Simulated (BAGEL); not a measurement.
# C2HFN− (SMILES N#C[CH-]F): HF/aug-cc-pVDZ (density fitting with qzvpp-jkfit)

What is the energy change on altering one bond length of C2HFN− at HF/aug-cc-pVDZ (density fitting with qzvpp-jkfit)? 

The calculation is run with BAGEL 1.2.2.

## 1. Starting point

The species is C2HFN− (5 atoms), meant as a singlet with charge -1. As SMILES, `N#C[CH-]F`. The shape is that of a GFN2-xTB optimisation.

Bond lengths: N1–C2 1.174 Å, C2–C3 1.362 Å, C3–F4 1.446 Å, C3–H5 1.095 Å. Angles: N1–C2–C3 167.9°, C2–C3–F4 116.1°, C2–C3–H5 117.5°, F4–C3–H5 107.4°.

## 2. The energy at HF/aug-cc-pVDZ (density fitting with qzvpp-jkfit)

File input.json:

```json
{ "bagel" : [

{
  "title" : "molecule",
  "basis" : "aug-cc-pvdz.json",
  "df_basis" : "qzvpp-jkfit",
  "angstrom" : true,
  "geometry" : [
    { "atom" : "N", "xyz" : [   -0.653610,   -1.093230,    1.547250 ] },
    { "atom" : "C", "xyz" : [   -0.266930,   -0.468610,    0.631480 ] },
    { "atom" : "C", "xyz" : [    0.333310,    0.396590,   -0.232200 ] },
    { "atom" : "F", "xyz" : [   -0.551190,    1.159840,   -1.083500 ] },
    { "atom" : "H", "xyz" : [    1.138420,    0.005420,   -0.863030 ] }
  ]
},
{ "title" : "hf", "charge" : -1 },
{ "title" : "print", "file" : "orbitals.molden", "orbitals" : true }

]}
```

The basis set aug-cc-pVDZ is read from a file made from the Basis Set Exchange's data (not shown).

Started as:

```
$ BAGEL_NUM_THREADS=1 BAGEL input.json > input.out
```

The program printed:

```text
* using 1 threads per process

  ===============================================================
  ===============================================================

  *** Geometry ***

  { "atom" : "N", "xyz" : [     -1.235144,     -2.065905,      2.923879 ] },
  { "atom" : "C", "xyz" : [     -0.504425,     -0.885545,      1.193324 ] },
  { "atom" : "C", "xyz" : [      0.629865,      0.749446,     -0.438794 ] },
  { "atom" : "F", "xyz" : [     -1.041598,      2.191780,     -2.047518 ] },
  { "atom" : "H", "xyz" : [      2.151302,      0.010242,     -1.630890 ] },

  Number of auxiliary basis functions:      322

  Since a DF basis is specified, we compute 2- and 3-index integrals:
    o Being stored without compression. Storage requirement is 0.026 GB

  Number of basis functions:      101
  Number of electrons      :       29

    * METHOD: MOLECULE                             0.12

  *** RHF ***

  === Nuclear Repulsion ===
    90.9971738764

      * DIIS with orbital gradients will be used.

  === RHF iteration (aug-cc-pvdz.json) ===
      0       -229.82912331          0.01996179           0.03
      1       -230.01316516          0.01848883           0.03
      2       -230.17149620          0.00275647           0.03
      3       -230.17567971          0.00137404           0.03
      4       -230.17684527          0.00034905           0.03
      5       -230.17695215          0.00017068           0.03
      6       -230.17698506          0.00007960           0.03
      7       -230.17699436          0.00002508           0.03
      8       -230.17699540          0.00001320           0.03
      9       -230.17699568          0.00000852           0.03
     10       -230.17699585          0.00000316           0.03
     11       -230.17699587          0.00000124           0.03
     12       -230.17699587          0.00000067           0.03
     13       -230.17699587          0.00000025           0.03
     14       -230.17699587          0.00000010           0.03
     15       -230.17699587          0.00000005           0.03
     16       -230.17699587          0.00000003           0.03
     17       -230.17699587          0.00000002           0.03
     18       -230.17699587          0.00000001           0.03
    * SCF iteration converged.

    * Permanent dipole moment:
           (   -0.187096,    -0.170527,     1.005201) a.u.

    * METHOD: HF                                   0.70

    * METHOD: PRINT                                0.03

  ===============================================================
```

Wall time 1 s (1 thread of Arm Neoverse V1, shared host); peak memory 0.093 GiB.

## 3. The distorted shape at the same level

File input.json:

```json
{ "bagel": [

{
  "title": "molecule",
  "basis": "aug-cc-pvdz.json",
  "df_basis": "qzvpp-jkfit",
  "angstrom": true,
  "geometry": [
    { "atom": "N", "xyz": [      -0.769608,      -1.280607,       1.821968 ] },
    { "atom": "C", "xyz": [      -0.266930,      -0.468610,       0.631480 ] },
    { "atom": "C", "xyz": [       0.333310,       0.396590,      -0.232200 ] },
    { "atom": "F", "xyz": [      -0.551190,       1.159840,      -1.083500 ] },
    { "atom": "H", "xyz": [       1.138420,       0.005420,      -0.863030 ] }
  ]
},

{
  "title": "hf",
  "charge": -1
},

{
  "title": "print",
  "file": "orbitals.molden",
  "orbitals": true
}

]}
```

The basis set aug-cc-pVDZ is read from a file made from the Basis Set Exchange's data (not shown).

Started as:

```
$ BAGEL_NUM_THREADS=1 BAGEL input.json > input.out
```

The program printed:

```text
* using 1 threads per process

  ===============================================================
  ===============================================================

  *** Geometry ***

  { "atom" : "N", "xyz" : [     -1.454348,     -2.419997,      3.443021 ] },
  { "atom" : "C", "xyz" : [     -0.504425,     -0.885545,      1.193324 ] },
  { "atom" : "C", "xyz" : [      0.629865,      0.749446,     -0.438794 ] },
  { "atom" : "F", "xyz" : [     -1.041598,      2.191780,     -2.047518 ] },
  { "atom" : "H", "xyz" : [      2.151302,      0.010242,     -1.630890 ] },

  Number of auxiliary basis functions:      322

  Since a DF basis is specified, we compute 2- and 3-index integrals:
    o Being stored without compression. Storage requirement is 0.026 GB

  Number of basis functions:      101
  Number of electrons      :       29

    * METHOD: MOLECULE                             0.12

  *** RHF ***

  === Nuclear Repulsion ===
    84.5941020085

      * DIIS with orbital gradients will be used.

  === RHF iteration (aug-cc-pvdz.json) ===
      0       -229.66392217          0.02146911           0.03
      1       -229.61098318          0.03018823           0.03
      2       -230.02535951          0.00394748           0.03
      3       -230.03486329          0.00189755           0.03
      4       -230.03833515          0.00079807           0.03
      5       -230.03924252          0.00051665           0.03
      6       -230.03994318          0.00034674           0.03
      7       -230.04042264          0.00011334           0.03
      8       -230.04044996          0.00005216           0.03
      9       -230.04045391          0.00003942           0.03
     10       -230.04045728          0.00001808           0.03
     11       -230.04045800          0.00001263           0.03
     12       -230.04045843          0.00000925           0.03
     13       -230.04045882          0.00000674           0.03
     14       -230.04045915          0.00000347           0.03
     15       -230.04045921          0.00000187           0.03
     16       -230.04045922          0.00000109           0.03
     17       -230.04045922          0.00000067           0.03
     18       -230.04045922          0.00000040           0.03
     19       -230.04045922          0.00000022           0.03
     20       -230.04045922          0.00000015           0.03
     21       -230.04045922          0.00000010           0.03
     22       -230.04045922          0.00000008           0.03
     23       -230.04045922          0.00000007           0.03
     24       -230.04045922          0.00000005           0.03
     25       -230.04045922          0.00000003           0.03
     26       -230.04045922          0.00000002           0.03
     27       -230.04045922          0.00000001           0.03
     28       -230.04045922          0.00000001           0.03
    * SCF iteration converged.

    * Permanent dipole moment:
           (   -0.586834,    -0.705197,     1.475454) a.u.

    * METHOD: HF                                   1.04

    * METHOD: PRINT                                0.03

  ===============================================================
```

It took 1.3 s on 1 thread of Arm Neoverse V1, shared host; peak memory 0.093 GiB.

## 4. Results

At HF/aug-cc-pVDZ (density fitting with qzvpp-jkfit):

```
                                                              quantity          value
                                             first shape: total energy  -230.17700 Eh
                                              first shape: HOMO energy       -2.48 eV
                                              first shape: LUMO energy        4.26 eV
    first shape: HOMO–LUMO gap (to an unbound level, set by the basis)        6.74 eV
                                         distorted shape: total energy  -230.04046 Eh
                                          distorted shape: HOMO energy       -3.43 eV
                                          distorted shape: LUMO energy        4.11 eV
distorted shape: HOMO–LUMO gap (to an unbound level, set by the basis)        7.55 eV
     energy change with the N1–C2 bond stretched from 1.174 to 1.526 Å       3.715 eV
```

**Reading.** With the N1–C2 bond stretched from 1.174 to 1.526 Å the energy rises by 3.72 eV (358 kJ/mol). The first shape isn't relaxed at this level, so the change isn't measured from a minimum.
